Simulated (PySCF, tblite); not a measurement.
# C2H5NO: deprotonation

What do calculations give for the deprotonation of C2H5NO (`CNC=O`)?

Computed with tblite 0.8.0 and PySCF 2.14.0 and routines of our own; the level stands in each step. Atoms count from 0.

### 1 The system as given

9 atoms, charge 0, multiplicity 1; geometry from: start built from the parent or by distance geometry.

### 2 Relaxing the molecule with GFN2-xTB

The job: settings as JSON, then the geometry in Å.

```
{"job": {"kind": "relax", "xc": "GFN2-xTB", "basis": "xTB"}, "charge": 0, "multiplicity": 1}
C     -1.084700     0.039300     0.049400
N      0.192700    -0.525200    -0.291000
C      1.362800     0.260300     0.050600
O      1.204400     1.417300     0.551300
H     -1.033400     1.064700     0.479200
H     -1.505900    -0.612900     0.859600
H     -1.708800    -0.000100    -0.861900
H      0.286300    -1.469900    -0.697900
H      2.313700    -0.161600    -0.189700
```

Launch:

```
> OMP_NUM_THREADS=1 python redox_run.py task.json out
```

The driver reads the jobs from task.json and runs them one after another.

Log:

```text
step      E/eV     max force
  0    -375.27910    4.850
  1    -375.61118    4.243
  2    -375.71601    1.627
  3    -375.76464    0.692
  4    -375.79139    0.360
  5    -375.80223    0.473
  6    -375.81443    0.364
  7    -375.82273    0.201
  8    -375.82654    0.167
  9    -375.82834    0.136
 10    -375.82971    0.122
 11    -375.83083    0.110
 12    -375.83163    0.098
 13    -375.83224    0.077
 14    -375.83284    0.083
 15    -375.83342    0.068
 16    -375.83383    0.054
 17    -375.83411    0.048
 18    -375.83437    0.045
 19    -375.83461    0.046
 20    -375.83475    0.031
 21    -375.83481    0.016
 22    -375.83483    0.014
 23    -375.83485    0.011
 24    -375.83486    0.009
```

Relaxation path:

| step | energy from step 0 (eV) | largest force (eV/Å) |
| --- | --- | --- |
| 0 | 0.0000 | 4.8496 |
| 1 | -0.3321 | 4.2430 |
| 2 | -0.4369 | 1.6271 |
| 3 | -0.4855 | 0.6917 |
| 4 | -0.5123 | 0.3599 |
| 5 | -0.5231 | 0.4730 |
| 6 | -0.5353 | 0.3641 |
| 7 | -0.5436 | 0.2010 |
| 8 | -0.5474 | 0.1672 |
| 9 | -0.5492 | 0.1357 |
| 10 | -0.5506 | 0.1222 |
| 11 | -0.5517 | 0.1096 |
| 12 | -0.5525 | 0.0975 |
| 13 | -0.5531 | 0.0772 |
| 14 | -0.5537 | 0.0828 |
| 15 | -0.5543 | 0.0684 |
| 16 | -0.5547 | 0.0536 |
| 17 | -0.5550 | 0.0485 |
| 18 | -0.5553 | 0.0454 |
| 19 | -0.5555 | 0.0463 |
| 20 | -0.5556 | 0.0313 |
| 21 | -0.5557 | 0.0160 |
| 22 | -0.5557 | 0.0137 |
| 23 | -0.5557 | 0.0110 |
| 24 | -0.5558 | 0.0092 |

Close pairs (by a distance rule), those that changed most:

| bond | before (Å) | after (Å) | change (Å) |
| --- | --- | --- | --- |
| N1–C2 | 1.450 | 1.345 | -0.105 |
| C2–O3 | 1.271 | 1.205 | -0.066 |
| C2–H8 | 1.068 | 1.107 | +0.039 |
| C0–H5 | 1.122 | 1.092 | -0.030 |
| N1–H7 | 1.033 | 1.007 | -0.026 |
| C0–H4 | 1.113 | 1.088 | -0.025 |
| C0–H6 | 1.105 | 1.091 | -0.014 |
| C0–N1 | 1.437 | 1.444 | +0.006 |

The end geometry stands in the next job.

### 3 Harmonic vibrations with GFN2-xTB

The job: settings as JSON, then the geometry in Å.

```
{"job": {"kind": "ir", "xc": "GFN2-xTB", "basis": "xTB"}, "charge": 0, "multiplicity": 1}
C     -1.106401    -0.002304     0.058774
N      0.234474    -0.450019    -0.234541
C      1.319160     0.293576     0.047718
O      1.304827     1.389408     0.547906
H     -1.032241     1.016684     0.434115
H     -1.569458    -0.633839     0.819503
H     -1.722444    -0.015487    -0.841383
H      0.343753    -1.364031    -0.642529
H      2.255453    -0.222000    -0.239921
```

Log:

```text
mode    cm-1     km/mol
  1     123.0      0.11
  2     273.7     11.49
  3     290.8     64.63
  4     509.6     55.40
  5     720.5      6.90
  6     923.3      9.14
  7     994.5     30.31
  8    1108.2     27.61
  9    1114.1      3.67
 10    1206.7     23.26
 11    1379.4      4.20
 12    1393.3      3.21
 13    1421.6     98.00
 14    1461.7     13.26
 15    1481.5     14.14
 16    1775.0    575.00
 17    2763.9    162.71
 18    2974.0     32.96
 19    2993.1     36.04
 20    3039.9      2.47
 21    3465.8      5.56
ZPE 187.896  H(298)-E 203.287  G(298)-E 116.829 kJ/mol  S 289.98 J/(mol K)
```

Which atoms move in the most intense modes:

| cm⁻¹ | km/mol | atoms |
| --- | --- | --- |
| 291 | 64.6 | N1 35 %, C2 21 %, H8 20 % |
| 510 | 55.4 | H7 83 % |
| 994 | 30.3 | C0 36 %, C2 20 %, N1 16 % |
| 1422 | 98.0 | N1 36 %, H7 22 %, C2 15 % |
| 1775 | 575.0 | C2 63 %, O3 33 % |
| 2764 | 162.7 | H8 94 % |
| 2974 | 33.0 | H5 74 %, H6 18 % |
| 2993 | 36.0 | H6 75 %, H5 20 % |

### 4 Relaxing the molecule at PBE0-D3(BJ)/ma-def2-SVP

Settings changed since step 3:

```diff
@@ -1,2 +1,2 @@
-{"job": {"kind": "ir", "xc": "GFN2-xTB", "basis": "xTB"}, "charge": 0, "multiplicity": 1}
+{"job": {"xc": "PBE0", "basis": "ma-def2-SVP", "d3": "d3bj", "grid": 1, "kind": "geom"}, "charge": 0, "multiplicity": 1}
 C     -1.106401    -0.002304     0.058774
```

Log:

```text
step   0  E = -208.82650261  max force = 0.013798
step   1  E = -208.82716672  max force = 0.003454
step   2  E = -208.82718670  max force = 0.000206
step   3  E = -208.82718819  max force = 0.000600
step   4  E = -208.82719060  max force = 0.000816
step   5  E = -208.82719192  max force = 0.000239
optimisation converged
```

Wall time 12 s (1 thread of Arm Neoverse V1, shared host).

Step by step:

| step | energy from step 0 (eV) | largest force component (eV/Å) |
| --- | --- | --- |
| 0 | 0.0000 | 0.7095 |
| 1 | -0.0181 | 0.1776 |
| 2 | -0.0186 | 0.0106 |
| 3 | -0.0187 | 0.0309 |
| 4 | -0.0187 | 0.0420 |
| 5 | -0.0188 | 0.0123 |

Distances of close pairs at the start and the end, largest changes first:

| bond | before (Å) | after (Å) | change (Å) |
| --- | --- | --- | --- |
| C0–H6 | 1.091 | 1.101 | +0.010 |
| N1–C2 | 1.345 | 1.355 | +0.010 |
| C0–H5 | 1.092 | 1.101 | +0.010 |
| C0–H4 | 1.088 | 1.097 | +0.009 |
| C2–H8 | 1.107 | 1.115 | +0.008 |
| C2–O3 | 1.205 | 1.211 | +0.007 |
| N1–H7 | 1.007 | 1.012 | +0.005 |
| C0–N1 | 1.444 | 1.441 | -0.003 |

The next job starts from the end point, and lists it.

| at the end point | value |
| --- | --- |
| point group (found at 0.08 Å tolerance) | Cs |
| rotational constants (GHz, main isotopes) | 20.101, 6.135, 4.846 |
| dipole moment (D) | 4.10 |

### 5 Harmonic vibrations (C₂H₅NO): PBE0-D3(BJ)/ma-def2-SVP

The job: settings as JSON, then the geometry in Å.

```
{"job": {"xc": "PBE0", "basis": "ma-def2-SVP", "d3": "d3bj", "grid": 2, "kind": "hessian"}, "charge": 0, "multiplicity": 1}
C     -1.107113    -0.000432     0.120739
N      0.217323    -0.463312    -0.208417
C      1.330042     0.292873    -0.045638
O      1.352634     1.426325     0.381430
H     -1.019104     1.024956     0.501855
H     -1.570917    -0.626263     0.899326
H     -1.762429     0.008660    -0.764328
H      0.338186    -1.398821    -0.574157
H      2.254882    -0.248563    -0.354481
```

Log:

```text
coarse grid: 7424 points
cycle   1  E = -208.6726813710  dE =  5.242e-01  |g| = 7.569e-01  |ddm| = 3.068e+00
cycle   2  E = -208.0864436285  dE =  5.862e-01  |g| = 1.830e+00  |ddm| = 6.157e+00
cycle   3  E = -208.7931042670  dE = -7.067e-01  |g| = 1.090e-01  |ddm| = 5.368e+00
cycle   4  E = -208.7941059527  dE = -1.002e-03  |g| = 9.215e-02  |ddm| = 1.627e-01
cycle   5  E = -208.7959395053  dE = -1.834e-03  |g| = 1.079e-02  |ddm| = 7.812e-02
cycle   6  E = -208.7959631140  dE = -2.361e-05  |g| = 4.184e-03  |ddm| = 1.414e-02
cycle   7  E = -208.7959670115  dE = -3.897e-06  |g| = 9.078e-04  |ddm| = 5.929e-03
final grid: 71480 points
cycle   8  E = -208.8271621721  dE =  7.449e-07  |g| = 1.138e-02  |ddm| = 2.523e-02
cycle   9  E = -208.8270805920  dE =  8.158e-05  |g| = 2.315e-02  |ddm| = 3.640e-02
cycle  10  E = -208.8271882178  dE = -1.076e-04  |g| = 1.594e-03  |ddm| = 2.725e-02
cycle  11  E = -208.8271888184  dE = -6.006e-07  |g| = 9.819e-05  |ddm| = 1.716e-03
cycle  12  E = -208.8271888203  dE = -1.983e-09  |g| = 6.256e-05  |ddm| = 1.896e-04
cycle  13  E = -208.8271888212  dE = -8.440e-10  |g| = 1.515e-05  |ddm| = 6.150e-05
cycle  14  E = -208.8271888212  dE = -4.485e-11  |g| = 5.086e-06  |ddm| = 2.851e-05
converged SCF energy = -208.8271888212

mode    cm-1
  1      45.7
  2     297.1
  3     310.0
  4     568.4
  5     776.9
  6     991.8
  7    1027.4
  8    1142.1
  9    1154.1
 10    1245.3
 11    1415.2
 12    1423.7
 13    1470.9
 14    1473.8
 15    1567.4
 16    1840.2
 17    2986.4
 18    3055.2
 19    3137.8
 20    3190.3
 21    3676.8
ZPE 196.165  H(298)-E 211.582  G(298)-E 124.768 kJ/mol  S 291.17 J/(mol K)
```

Run time: 72 s. Hardware: 1 thread of Arm Neoverse V1, shared host; peak memory 1.4 GiB.

Zero-point energy 196.16 kJ/mol (xTB gave 187.90).

### 6 Single point (C₂H₅NO): wB97X-D3(BJ)/ma-def2-TZVP

Geometry: PBE0-D3(BJ)/ma-def2-SVP.

Settings changed since step 5:

```diff
@@ -1,2 +1,2 @@
-{"job": {"xc": "PBE0", "basis": "ma-def2-SVP", "d3": "d3bj", "grid": 2, "kind": "hessian"}, "charge": 0, "multiplicity": 1}
+{"job": {"kind": "sp", "xc": "wB97X", "basis": "ma-def2-TZVP", "d3": "d3bj", "grid": 2}, "charge": 0, "multiplicity": 1}
 C     -1.107113    -0.000432     0.120739
```

Log:

```text
coarse grid: 7424 points
cycle   1  E = -209.2177697319  dE =  6.525e-01  |g| = 8.433e-01  |ddm| = 2.038e+00
cycle   2  E = -209.0668341304  dE =  1.509e-01  |g| = 1.295e+00  |ddm| = 1.677e+00
cycle   3  E = -209.3640799824  dE = -2.972e-01  |g| = 5.871e-02  |ddm| = 1.045e+00
cycle   4  E = -209.3646650181  dE = -5.850e-04  |g| = 4.188e-02  |ddm| = 6.589e-02
cycle   5  E = -209.3650115484  dE = -3.465e-04  |g| = 7.016e-03  |ddm| = 2.966e-02
cycle   6  E = -209.3650372520  dE = -2.570e-05  |g| = 2.490e-03  |ddm| = 1.500e-02
cycle   7  E = -209.3650413688  dE = -4.117e-06  |g| = 9.121e-04  |ddm| = 7.897e-03
final grid: 71480 points
cycle   8  E = -209.3572283604  dE = -2.988e-05  |g| = 4.434e-03  |ddm| = 2.734e-02
cycle   9  E = -209.3572264431  dE =  1.917e-06  |g| = 5.738e-03  |ddm| = 4.989e-03
cycle  10  E = -209.3572318547  dE = -5.412e-06  |g| = 3.354e-04  |ddm| = 3.275e-03
cycle  11  E = -209.3572318945  dE = -3.979e-08  |g| = 1.839e-04  |ddm| = 4.723e-04
cycle  12  E = -209.3572319040  dE = -9.572e-09  |g| = 4.492e-05  |ddm| = 1.975e-04
converged SCF energy = -209.3572319040
```

It took 4.6 s on 1 thread of Arm Neoverse V1, shared host; peak memory 0.59 GiB.

### 7 Optimising the geometry with GFN2-xTB

This step treats C2H4NO−, `C/N=C\[O-]`.

The job: settings as JSON, then the geometry in Å.

```
{"job": {"kind": "relax", "xc": "GFN2-xTB", "basis": "xTB"}, "charge": -1, "multiplicity": 1}
C     -1.090900    -0.006500     0.115500
N      0.206600    -0.454700    -0.231400
C      1.347500     0.285300    -0.042400
O      1.350100     1.440900     0.360800
H     -1.022300     1.021100     0.513200
H     -1.581900    -0.628000     0.890500
H     -1.762000     0.014500    -0.775300
H      2.266300    -0.239500    -0.349500
```

Log:

```text
step      E/eV     max force
  0    -366.90590    4.913
  1    -367.12846    2.856
  2    -367.20949    0.590
  3    -367.22729    0.510
  4    -367.24285    0.243
  5    -367.24648    0.188
  6    -367.24943    0.141
  7    -367.25102    0.128
  8    -367.25214    0.072
  9    -367.25239    0.037
 10    -367.25249    0.036
 11    -367.25265    0.046
 12    -367.25291    0.055
 13    -367.25319    0.048
 14    -367.25337    0.030
 15    -367.25345    0.022
 16    -367.25349    0.022
 17    -367.25352    0.017
 18    -367.25354    0.010
```

Relaxation path:

| step | energy from step 0 (eV) | largest force (eV/Å) |
| --- | --- | --- |
| 0 | 0.0000 | 4.9130 |
| 1 | -0.2226 | 2.8559 |
| 2 | -0.3036 | 0.5895 |
| 3 | -0.3214 | 0.5101 |
| 4 | -0.3370 | 0.2431 |
| 5 | -0.3406 | 0.1883 |
| 6 | -0.3435 | 0.1410 |
| 7 | -0.3451 | 0.1285 |
| 8 | -0.3462 | 0.0722 |
| 9 | -0.3465 | 0.0372 |
| 10 | -0.3466 | 0.0356 |
| 11 | -0.3468 | 0.0461 |
| 12 | -0.3470 | 0.0551 |
| 13 | -0.3473 | 0.0480 |
| 14 | -0.3475 | 0.0298 |
| 15 | -0.3476 | 0.0225 |
| 16 | -0.3476 | 0.0219 |
| 17 | -0.3476 | 0.0172 |
| 18 | -0.3476 | 0.0099 |

Distances of close pairs at the start and the end, largest changes first:

| bond | before (Å) | after (Å) | change (Å) |
| --- | --- | --- | --- |
| N1–C2 | 1.373 | 1.299 | -0.074 |
| C2–H7 | 1.102 | 1.134 | +0.032 |
| C0–N1 | 1.416 | 1.442 | +0.026 |
| C2–O3 | 1.224 | 1.247 | +0.023 |
| C0–H6 | 1.116 | 1.102 | -0.014 |
| C0–H5 | 1.108 | 1.101 | -0.007 |
| C0–H4 | 1.104 | 1.101 | -0.003 |

The end geometry stands in the next job.

### 8 Vibrational analysis with GFN2-xTB

The job: settings as JSON, then the geometry in Å.

```
{"job": {"kind": "ir", "xc": "GFN2-xTB", "basis": "xTB"}, "charge": -1, "multiplicity": 1}
C     -1.056066     0.015766     0.115833
N      0.238426    -0.516123    -0.230456
C      1.247885     0.281437    -0.048395
O      1.328540     1.449877     0.379262
H     -1.004392     1.041965     0.510612
H     -1.536094    -0.621805     0.874977
H     -1.713587     0.019608    -0.768087
H      2.208722    -0.237656    -0.352390
```

Log:

```text
mode    cm-1     km/mol
  1      70.9      0.05
  2     287.0     15.91
  3     423.2     22.25
  4     745.0     23.80
  5     910.8     40.60
  6     976.2      5.35
  7    1108.3      0.06
  8    1131.4     31.89
  9    1304.2    124.82
 10    1375.5     43.04
 11    1414.8     18.03
 12    1497.1      0.89
 13    1513.7     15.04
 14    1746.4    742.87
 15    2444.4    640.20
 16    2802.8    192.54
 17    2826.5    130.96
 18    2860.7    174.97
ZPE 152.157  H(298)-E 166.767  G(298)-E 81.684 kJ/mol  S 285.37 J/(mol K)
```

The strongest bands and the atoms that carry them (share of the mass-weighted mode):

| cm⁻¹ | km/mol | atoms |
| --- | --- | --- |
| 911 | 40.6 | H7 57 %, C2 33 % |
| 1304 | 124.8 | N1 40 %, C2 26 %, O3 24 % |
| 1376 | 43.0 | H4 28 %, H5 24 %, H6 24 %, C0 10 % |
| 1746 | 742.9 | C2 66 %, N1 17 %, O3 13 % |
| 2444 | 640.2 | H7 95 % |
| 2803 | 192.5 | H6 49 %, H5 42 % |
| 2826 | 131.0 | H4 63 %, H5 16 %, H6 13 % |
| 2861 | 175.0 | H5 35 %, H6 32 %, H4 31 % |

### 9 Geometry optimisation at PBE0-D3(BJ)/ma-def2-SVP

This step treats C2H4NO−, `C/N=C\[O-]`.

Settings changed since step 8:

```diff
@@ -1,2 +1,2 @@
-{"job": {"kind": "ir", "xc": "GFN2-xTB", "basis": "xTB"}, "charge": -1, "multiplicity": 1}
+{"job": {"xc": "PBE0", "basis": "ma-def2-SVP", "d3": "d3bj", "grid": 1, "kind": "geom"}, "charge": -1, "multiplicity": 1}
 C     -1.056066     0.015766     0.115833
```

Log:

```text
step   0  E = -208.23469246  max force = 0.018761
step   1  E = -208.23559054  max force = 0.006172
step   2  E = -208.23564699  max force = 0.000829
step   3  E = -208.23564952  max force = 0.000187
optimisation converged
```

Run time: 7.2 s. Hardware: 1 thread of Arm Neoverse V1, shared host.

The steps of the relaxation:

| step | energy from step 0 (eV) | largest force component (eV/Å) |
| --- | --- | --- |
| 0 | 0.0000 | 0.9647 |
| 1 | -0.0244 | 0.3174 |
| 2 | -0.0260 | 0.0426 |
| 3 | -0.0260 | 0.0096 |

Close pairs (by a distance rule), those that changed most:

| bond | before (Å) | after (Å) | change (Å) |
| --- | --- | --- | --- |
| N1–C2 | 1.299 | 1.316 | +0.017 |
| C2–O3 | 1.247 | 1.258 | +0.011 |
| C0–H6 | 1.102 | 1.112 | +0.010 |
| C0–H5 | 1.101 | 1.111 | +0.010 |
| C0–H4 | 1.101 | 1.109 | +0.008 |
| C2–H7 | 1.134 | 1.127 | -0.007 |
| C0–N1 | 1.442 | 1.438 | -0.004 |

The end geometry stands in the next job.

| at the end point | value |
| --- | --- |
| point group (found at 0.08 Å tolerance) | Cs |
| rotational constants (GHz, main isotopes) | 20.949, 6.509, 5.124 |

### 10 Harmonic vibrations (C2H4NO−, C/N=C\[O-], multiplicity 1): PBE0-D3(BJ)/ma-def2-SVP

The job: settings as JSON, then the geometry in Å.

```
{"job": {"xc": "PBE0", "basis": "ma-def2-SVP", "d3": "d3bj", "grid": 2, "kind": "hessian"}, "charge": -1, "multiplicity": 1}
C     -1.047601     0.009582     0.117656
N      0.235678    -0.530996    -0.240481
C      1.261941     0.273234    -0.060092
O      1.321863     1.452038     0.376118
H     -0.997012     1.038271     0.529507
H     -1.556641    -0.628427     0.871812
H     -1.734281     0.035219    -0.756180
H      2.232263    -0.215585    -0.359123
```

Log:

```text
coarse grid: 6800 points
cycle   1  E = -208.0571688589  dE =  3.841e-01  |g| = 8.006e-01  |ddm| = 2.959e+00
cycle   2  E = -207.4355692445  dE =  6.216e-01  |g| = 1.835e+00  |ddm| = 2.211e+01
cycle   3  E = -208.1803386086  dE = -7.448e-01  |g| = 3.108e-01  |ddm| = 2.151e+01
cycle   4  E = -208.1981243271  dE = -1.779e-02  |g| = 1.629e-01  |ddm| = 5.772e-01
cycle   5  E = -208.2038650455  dE = -5.741e-03  |g| = 1.814e-02  |ddm| = 1.921e-01
cycle   6  E = -208.2039356569  dE = -7.061e-05  |g| = 7.852e-03  |ddm| = 5.270e-02
cycle   7  E = -208.2039499047  dE = -1.425e-05  |g| = 1.411e-03  |ddm| = 1.413e-02
cycle   8  E = -208.2039504230  dE = -5.184e-07  |g| = 2.672e-04  |ddm| = 6.892e-03
final grid: 66104 points
cycle   9  E = -208.2356285537  dE = -8.874e-07  |g| = 9.396e-03  |ddm| = 2.211e-02
cycle  10  E = -208.2355648070  dE =  6.375e-05  |g| = 1.979e-02  |ddm| = 3.943e-02
cycle  11  E = -208.2356465533  dE = -8.175e-05  |g| = 1.785e-03  |ddm| = 3.007e-02
cycle  12  E = -208.2356473026  dE = -7.493e-07  |g| = 1.621e-04  |ddm| = 2.178e-03
cycle  13  E = -208.2356473056  dE = -2.951e-09  |g| = 9.903e-05  |ddm| = 3.682e-04
cycle  14  E = -208.2356473078  dE = -2.251e-09  |g| = 1.793e-05  |ddm| = 1.345e-04
cycle  15  E = -208.2356473079  dE = -7.356e-11  |g| = 3.241e-06  |ddm| = 2.561e-05
converged SCF energy = -208.2356473079

mode    cm-1
  1    -126.8
  2     318.2
  3     448.3
  4     790.4
  5    1005.6
  6    1006.3
  7    1119.7
  8    1135.7
  9    1362.9
 10    1382.4
 11    1391.6
 12    1456.3
 13    1468.0
 14    1687.8
 15    2823.1
 16    2939.7
 17    2977.2
 18    3028.2
ZPE 158.315  H(298)-E 172.389  G(298)-E 88.330 kJ/mol  S 281.93 J/(mol K)
```

Run time: 56 s. Hardware: 1 thread of Arm Neoverse V1, shared host; peak memory 1.4 GiB.

Zero-point energy 158.31 kJ/mol (xTB gave 152.16). The log holds an imaginary mode, so this geometry is no minimum and the value is not that of one.

### 11 Optimising the geometry at PBE0-D3(BJ)/ma-def2-SVP

This step treats C₂H₄NO−, `C/N=C\[O-]`.

The job: settings as JSON, then the geometry in Å.

```
{"job": {"xc": "PBE0", "basis": "ma-def2-SVP", "d3": "d3bj", "grid": 1, "kind": "geom"}, "charge": -1, "multiplicity": 1}
C     -1.046965     0.008988     0.120000
N      0.237018    -0.535038    -0.230298
C      1.262236     0.272248    -0.057799
O      1.319868     1.456668     0.363519
H     -0.982368     0.986128     0.659011
H     -1.618721    -0.708258     0.763127
H     -1.686756     0.173889    -0.787992
H      2.234120    -0.220783    -0.344860
```

Log:

```text
step   0  E = -208.23557457  max force = 0.005202
step   1  E = -208.23296637  max force = 0.021598
step   2  E = -208.23503790  max force = 0.009694
step   3  E = -208.23565014  max force = 0.002391
step   4  E = -208.23560555  max force = 0.002921
step   5  E = -208.23565752  max force = 0.002136
step   6  E = -208.23566780  max force = 0.001947
step   7  E = -208.23568263  max force = 0.000381
optimisation converged
```

Wall time 14 s (1 thread of Arm Neoverse V1, shared host).

Relaxation path: (the energy doesn't fall at every step)

| step | energy from step 0 (eV) | largest force component (eV/Å) |
| --- | --- | --- |
| 0 | 0.0000 | 0.2675 |
| 1 | 0.0710 | 1.1106 |
| 2 | 0.0146 | 0.4985 |
| 3 | -0.0021 | 0.1230 |
| 4 | -0.0008 | 0.1502 |
| 5 | -0.0023 | 0.1098 |
| 6 | -0.0025 | 0.1001 |
| 7 | -0.0029 | 0.0196 |

Close pairs (by a distance rule), those that changed most:

| bond | before (Å) | after (Å) | change (Å) |
| --- | --- | --- | --- |
| C0–H6 | 1.123 | 1.112 | -0.011 |
| C0–H5 | 1.120 | 1.111 | -0.010 |
| C0–H4 | 1.118 | 1.109 | -0.009 |
| C0–N1 | 1.438 | 1.438 | -0.000 |
| C2–O3 | 1.258 | 1.258 | -0.000 |
| N1–C2 | 1.316 | 1.316 | +0.000 |
| C2–H7 | 1.127 | 1.127 | +0.000 |

The end geometry stands in the next job.

| at the end point | value |
| --- | --- |
| point group (found at 0.08 Å tolerance) | C1 |
| rotational constants (GHz, main isotopes) | 20.946, 6.511, 5.125 |

### 12 Harmonic vibrations (C2H4NO−, C/N=C\[O-], multiplicity 1): PBE0-D3(BJ)/ma-def2-SVP

The job: settings as JSON, then the geometry in Å.

```
{"job": {"xc": "PBE0", "basis": "ma-def2-SVP", "d3": "d3bj", "grid": 2, "kind": "hessian"}, "charge": -1, "multiplicity": 1}
C     -1.042853    -0.002119     0.148880
N      0.239188    -0.538823    -0.218641
C      1.257357     0.285784    -0.092339
O      1.309925     1.482019     0.294654
H     -0.988880     1.012194     0.594586
H     -1.559352    -0.664173     0.875812
H     -1.725486     0.061048    -0.726832
H      2.228318    -0.201984    -0.391278
```

Log:

```text
coarse grid: 6800 points
cycle   1  E = -208.0572443934  dE =  3.842e-01  |g| = 8.006e-01  |ddm| = 2.959e+00
cycle   2  E = -207.4350283478  dE =  6.222e-01  |g| = 1.835e+00  |ddm| = 2.223e+01
cycle   3  E = -208.1804375335  dE = -7.454e-01  |g| = 3.108e-01  |ddm| = 2.162e+01
cycle   4  E = -208.1982088556  dE = -1.777e-02  |g| = 1.629e-01  |ddm| = 5.781e-01
cycle   5  E = -208.2039559156  dE = -5.747e-03  |g| = 1.816e-02  |ddm| = 1.927e-01
cycle   6  E = -208.2040266706  dE = -7.076e-05  |g| = 7.868e-03  |ddm| = 5.287e-02
cycle   7  E = -208.2040409708  dE = -1.430e-05  |g| = 1.412e-03  |ddm| = 1.420e-02
cycle   8  E = -208.2040414904  dE = -5.196e-07  |g| = 2.673e-04  |ddm| = 6.931e-03
final grid: 66104 points
cycle   9  E = -208.2356642485  dE = -1.489e-06  |g| = 9.283e-03  |ddm| = 2.194e-02
cycle  10  E = -208.2356021031  dE =  6.215e-05  |g| = 1.953e-02  |ddm| = 3.856e-02
cycle  11  E = -208.2356818575  dE = -7.975e-05  |g| = 1.776e-03  |ddm| = 2.963e-02
cycle  12  E = -208.2356826020  dE = -7.445e-07  |g| = 1.561e-04  |ddm| = 2.198e-03
cycle  13  E = -208.2356826047  dE = -2.688e-09  |g| = 9.750e-05  |ddm| = 3.530e-04
cycle  14  E = -208.2356826069  dE = -2.153e-09  |g| = 1.818e-05  |ddm| = 1.354e-04
cycle  15  E = -208.2356826070  dE = -7.424e-11  |g| = 3.134e-06  |ddm| = 2.595e-05
converged SCF energy = -208.2356826070

mode    cm-1
  1    -126.3
  2     317.6
  3     448.4
  4     790.6
  5    1006.1
  6    1006.7
  7    1119.3
  8    1135.6
  9    1363.3
 10    1382.9
 11    1391.8
 12    1455.8
 13    1467.7
 14    1687.9
 15    2822.4
 16    2939.0
 17    2978.7
 18    3028.3
ZPE 158.316  H(298)-E 172.394  G(298)-E 88.325 kJ/mol  S 281.97 J/(mol K)
```

Run time: 60 s. Hardware: 1 thread of Arm Neoverse V1, shared host; peak memory 1.4 GiB.

Zero-point energy 158.32 kJ/mol (xTB gave 152.16). The log holds an imaginary mode, so this geometry is no minimum and the value is not that of one.

(Continued in part 2 of 3.)
